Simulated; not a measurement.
**One shape, several levels: triplet BSiH5**

We compute a comparison of 6 runs (UHF/3-21G, UHF/def2-TZVP, UB3LYP/6-31G*, UBCCD(T)/def2-TZVP, UCCSD/def2-TZVP, UCCSD(T)/def2-TZVP) of triplet BSiH5. 

The calculation is run with an electronic-structure code.

46 further runs of the same task are left out: 46 set aside as unsound or not needed.

## 1. The system as given

The species is BSiH5 (7 atoms), meant as a triplet with charge 0. As SMILES of the parent species, `B[SiH3]`. The shape is that of a PBE0-D4/def2-TZVP optimisation. That shape belongs to the parent species and isn't relaxed for this state.

Bond lengths: B1–Si2 2.010 Å, B1–H3 1.196 Å, B1–H4 1.195 Å, Si2–H5 1.492 Å, Si2–H6 1.492 Å, Si2–H7 1.487 Å. Angles: B1–Si2–H5 108.8°, B1–Si2–H6 108.8°, B1–Si2–H7 115.1°, Si2–B1–H3 118.9°, Si2–B1–H4 123.6°, H5–Si2–H6 107.3°, H5–Si2–H7 108.3°, H6–Si2–H7 108.3°, H3–B1–H4 117.5°.

## 2. The energy at UHF/3-21G (run 1)

job.yaml

```yaml
crystal:
  periodic: [false, false, false]
  atoms:
    - {symbol: B, position_ang: [-0.043200, -1.189000, 0.204300]}
    - {symbol: Si, position_ang: [0.089100, 0.785300, -0.148500]}
    - {symbol: H, position_ang: [-1.126000, -1.690600, 0.290100]}
    - {symbol: H, position_ang: [0.906400, -1.902500, 0.335400]}
    - {symbol: H, position_ang: [-0.616000, 1.093400, -1.427200]}
    - {symbol: H, position_ang: [-0.623600, 1.516700, 0.939600]}
    - {symbol: H, position_ang: [1.474500, 1.318800, -0.239500]}
basis:
  gaussian:
    orbitals: 3-21G.json
magnetization:
  spin_polarized: true
  initial_magnetization: 2
hamiltonian:
  xc: hf
accuracy: high
output:
  orbitals: {seedname: orbitals}
```

The basis set 3-21G is read from a file made from the Basis Set Exchange's data (not shown).

Run with:

```
$ dft run job.yaml --threads 1 --pin off --max-ram 3480MiB --events-out events.jsonl --progress --plain --runs-dir runs
```

The log of the run:

```text
Warning: RAYON_NUM_THREADS=1 ignored (pool sized by the plan → 1); use --threads N
Functional definition: HF
  name "HF"
  exchange = exact_x
  correlation = 0
721 factors; integrals over basis functions are off by at most 5.8e-9 eV
mean field evaluation 1: about -8560.8163 eV, gradient 9.0e0 eV
mean field evaluation 2: about -8560.9799 eV, gradient 9.2e0 eV
mean field evaluation 4: about -8561.9415 eV, gradient 8.8e-1 eV
mean field evaluation 8: about -8561.9636 eV, gradient 6.8e-2 eV
mean field evaluation 16: about -8561.9638 eV, gradient 2.0e-8 eV
mean field -8561.96375166 eV, -314.6463643660 hartree, gradient 5.9e-8 eV, S^2 2.010126; 0 other end points of the search recorded, 0 dependent functions left out
reference -8561.96375166 eV, -314.6463643660 hartree; 13, 11 occupied and 19, 21 virtual orbitals, 721 factors
Total energy: -8561.96375166 eV, -314.6463643660 hartree
```

Run time: 0.3 s. Hardware: 1 thread of Arm Neoverse V1, shared host.

## 3. The energy at UHF/def2-TZVP (run 2)

molecule.yaml

```yaml
crystal:
  periodic: [false, false, false]
  atoms:
    - {symbol: B, position_ang: [-0.043200, -1.189000, 0.204300]}
    - {symbol: Si, position_ang: [0.089100, 0.785300, -0.148500]}
    - {symbol: H, position_ang: [-1.126000, -1.690600, 0.290100]}
    - {symbol: H, position_ang: [0.906400, -1.902500, 0.335400]}
    - {symbol: H, position_ang: [-0.616000, 1.093400, -1.427200]}
    - {symbol: H, position_ang: [-0.623600, 1.516700, 0.939600]}
    - {symbol: H, position_ang: [1.474500, 1.318800, -0.239500]}
basis:
  gaussian: {orbitals: def2-TZVP}
accuracy: high
output: {orbitals: {seedname: orbitals}}
hamiltonian: {xc: hf}
magnetization: {spin_polarized: true, initial_magnetization: 2}
```

Run with:

```
$ dft run molecule.yaml --threads 1 --pin off --max-ram 3480MiB --events-out events.jsonl --progress --plain --runs-dir runs
```

The log of the run:

```text
Warning: RAYON_NUM_THREADS=1 ignored (pool sized by the plan → 1); use --threads N
Functional definition: HF
  name "HF"
  exchange = exact_x
  correlation = 0
1819 factors; integrals over basis functions are off by at most 3.9e-9 eV
mean field evaluation 1: about -8607.4805 eV, gradient 1.2e1 eV
mean field evaluation 2: about -8607.4889 eV, gradient 1.2e1 eV
mean field evaluation 4: about -8609.1171 eV, gradient 1.5e0 eV
mean field evaluation 8: about -8609.1683 eV, gradient 1.6e-1 eV
mean field -8609.16912012 eV, -316.3811296600 hartree, gradient 3.0e-8 eV, S^2 2.012566; 0 other end points of the search recorded, 0 dependent functions left out
reference -8609.16912012 eV, -316.3811296600 hartree; 13, 11 occupied and 85, 87 virtual orbitals, 1819 factors
Total energy: -8609.16912012 eV, -316.3811296600 hartree
```

Run time: 3.3 s. Hardware: 1 thread of Arm Neoverse V1, shared host; peak memory 0.24 GiB.

Runs 3 to 4 aren't shown in full; the table further down has their settings and results.

## 4. A single-point energy at UCCSD/def2-TZVP (run 5)

input.yaml

```yaml
crystal:
  periodic: [false, false, false]
  atoms:
    - symbol: B
      position_ang: [-0.043200, -1.189000, 0.204300]
    - symbol: Si
      position_ang: [0.089100, 0.785300, -0.148500]
    - symbol: H
      position_ang: [-1.126000, -1.690600, 0.290100]
    - symbol: H
      position_ang: [0.906400, -1.902500, 0.335400]
    - symbol: H
      position_ang: [-0.616000, 1.093400, -1.427200]
    - symbol: H
      position_ang: [-0.623600, 1.516700, 0.939600]
    - symbol: H
      position_ang: [1.474500, 1.318800, -0.239500]
basis:
  gaussian: {orbitals: def2-TZVP}
scf: {omitted_lower_state_checks: [cluster_reference, increment]}
accuracy: high
total_charge: 0
magnetization: {spin_polarized: true, initial_magnetization: 2}
correlation: {method: ccsd, frozen_orbitals: {B: 1, H: 0, Si: 5}}
```

Run with:

```
$ dft run input.yaml --threads 1 --pin off --max-ram 3480MiB --events-out events.jsonl --progress --plain --runs-dir runs
```

The log of the run, cut to the lines that bear on the results:

```text
Warning: RAYON_NUM_THREADS=1 ignored (pool sized by the plan → 1); use --threads N
Functional definition: HF
  name "HF"
[...]
1819 factors; integrals over basis functions are off by at most 3.9e-9 eV
[...]
mean field -8609.16912012 eV, -316.3811296600 hartree, gradient 3.0e-8 eV, S^2 2.012566; 0 other end points of the search recorded, 0 dependent functions left out
6 core orbitals not correlated: weight in the atoms' cores, before any rotation towards them, 1.000 or more for the frozen orbitals, at most 0.000 for the correlated occupied ones
reference -8609.16912012 eV, -316.3811296600 hartree; 7, 5 occupied and 85, 87 virtual orbitals, 1819 factors
second order -5.63823011 eV of doubles, -0.00000000 eV of singles
cycle   1  -6.53043650 eV  change   -8.9e-1 eV  update   7.4e-2
[...]
cycle  29  -6.89653772 eV  change  -5.0e-10 eV  update   1.3e-9
Total energy: -8616.06565784 eV, -316.6345727466 hartree
Checks for a lower state left out: cluster_reference, increment
```

It took 35 s on 1 thread of Arm Neoverse V1, shared host; peak memory 1.2 GiB.

## 5. A single-point energy at UCCSD(T)/def2-TZVP (run 6)

job.yaml, as its differences from that of step 2:

```diff
@@ -11,11 +11,6 @@
 basis:
-  gaussian:
-    orbitals: 3-21G.json
-magnetization:
-  spin_polarized: true
-  initial_magnetization: 2
-hamiltonian:
-  xc: hf
+  gaussian: {orbitals: def2-TZVP}
+magnetization: {spin_polarized: true, initial_magnetization: 2}
+correlation: {method: ccsd_t, frozen_orbitals: {B: 1, H: 0, Si: 5}}
 accuracy: high
-output:
-  orbitals: {seedname: orbitals}
+scf: {omitted_lower_state_checks: [cluster_reference, increment]}
```

Run with:

```
$ dft run job.yaml --threads 1 --pin off --max-ram 3480MiB --events-out events.jsonl --progress --plain --runs-dir runs
```

The log of the run, cut to the lines that bear on the results:

```text
Warning: RAYON_NUM_THREADS=1 ignored (pool sized by the plan → 1); use --threads N
Functional definition: HF
  name "HF"
[...]
1819 factors; integrals over basis functions are off by at most 3.9e-9 eV
[...]
mean field -8609.16912012 eV, -316.3811296600 hartree, gradient 3.0e-8 eV, S^2 2.012566; 0 other end points of the search recorded, 0 dependent functions left out
6 core orbitals not correlated: weight in the atoms' cores, before any rotation towards them, 1.000 or more for the frozen orbitals, at most 0.000 for the correlated occupied ones
reference -8609.16912012 eV, -316.3811296600 hartree; 7, 5 occupied and 85, 87 virtual orbitals, 1819 factors
second order -5.63823011 eV of doubles, -0.00000000 eV of singles
cycle   1  -6.53043650 eV  change   -8.9e-1 eV  update   7.4e-2
[...]
cycle  29  -6.89653772 eV  change  -5.0e-10 eV  update   1.3e-9
perturbative correction -0.20536278 eV, -0.0075469430 hartree
Total energy: -8616.27102062 eV, -316.6421196896 hartree
Checks for a lower state left out: cluster_reference, increment
```

It took 43 s on 1 thread of Arm Neoverse V1, shared host; peak memory 1.2 GiB.

## 6. Overview of the runs

```
run                                level  frozen core orbitals  energy (Eh)   ⟨S²⟩  wall time
  1                            UHF/3-21G                     –  -314.646364  2.010      0.3 s
  2                        UHF/def2-TZVP                     –  -316.381130  2.013      3.3 s
  3  UB3LYP/6-31G* (spherical functions)                     –  -317.169463  2.004        6 s
  4                   UBCCD(T)/def2-TZVP                     6  -316.642186  2.013       59 s
  5                      UCCSD/def2-TZVP                     6  -316.634573  2.013       35 s
  6                   UCCSD(T)/def2-TZVP                     6  -316.642120  2.013       43 s
```

## 7. Outcome

| quantity | value |
| --- | --- |
| run 6: total energy | -316.64212 Eh |
| run 6: correlation energy (6 core orbitals frozen) | -261.0 mEh |
| run 6: (T) correction | -7.55 mEh |
| run 6: ⟨S²⟩ of the reference determinant | 2.013 |
| run 6: T1 diagnostic | 0.020 |

What this shows: Below the UHF energy at the same shape and in the same basis (def2-TZVP): UBCCD(T) -261.1 mEh; UCCSD -253.4 mEh; UCCSD(T) -261.0 mEh. All runs together took 2.4 min, the longest 59 s.
